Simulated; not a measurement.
What a trial cell of BeFe2 relaxes into

These are results of DFT PBE, scalar-relativistic, plane waves, PAW, not measurements. Cutoff 420 eV, Γ-centred k mesh, Gaussian smearing, collinear spin, first started from parallel moments.

The start puts BeFe2 on the cuprite structure type (Pn-3m, No. 224), with Be in place of O, Fe in place of Cu, at a guessed volume.

```xyz
6
Lattice="4.0477 0.0000 0.0000 0.0000 4.0477 0.0000 0.0000 0.0000 4.0477" Properties=species:S:1:pos:R:3 pbc="T T T"
Be    0.0000    0.0000    0.0000
Be    2.0239    2.0239    2.0239
Fe    1.0119    1.0119    1.0119
Fe    1.0119    3.0358    3.0358
Fe    3.0358    3.0358    1.0119
Fe    3.0358    1.0119    3.0358
```

Steps on the 4×4×4 mesh (6 atoms). 7 of 8 steps are shown, and the free energy counts from the last. Trial steps that were taken back and renewals of the plane-wave basis can be among the rows.

```tsv
step	ΔF (meV/atom)	V (Å³/atom)	P (GPa)
1	273.3	11.05	31.83
2	132.2	11.95	18.80
3	21.2	13.54	4.51
4	13.5	14.14	-0.19
5	1.6	14.14	1.74
6	0.2	14.37	0.45
8	0.0	14.44	0.04
```

A final relaxation ran on a 8×8×8 mesh. The relaxed crystal, Pn-3m (No. 224):

```cif
data_structure
_symmetry_space_group_name_H-M 'Pn-3m:1'
_symmetry_Int_Tables_number 224
_cell_length_a 4.4312
_cell_length_b 4.4312
_cell_length_c 4.4312
_cell_angle_alpha 90.000
_cell_angle_beta 90.000
_cell_angle_gamma 90.000
_cell_volume 87.01
loop_
_atom_site_label
_atom_site_type_symbol
_atom_site_symmetry_multiplicity
_atom_site_Wyckoff_symbol
_atom_site_fract_x
_atom_site_fract_y
_atom_site_fract_z
_atom_site_occupancy
Be1 Be 2 a 0.00000 0.00000 0.00000 1
Fe1 Fe 4 b 0.25000 0.25000 0.25000 1
```

For BeFe2, the volume per atom is 14.50 Å³. The density is 4.61 g/cm³. The energy over the elements is 1.56 eV/atom, the gap on the 8×8×8 mesh is 0 eV (a metal) and the net moment per atom is 1.66 μB. The largest site moment is 2.35 μB.

Energies over the elements count from the elements' standard structures at the same level, with no empirical corrections.

The final run used a 8×8×8 mesh on its 6-atom cell and 0.10 eV smearing. The k mesh leaves about 4 meV/atom of noise in metals.

A structure relaxed within its symmetry needn't be a true minimum.

Cost: 3 runs of about 2.9 core-minutes in all, on Intel Xeon Platinum 8259CL (Skylake/Cascade Lake) (shared hosts).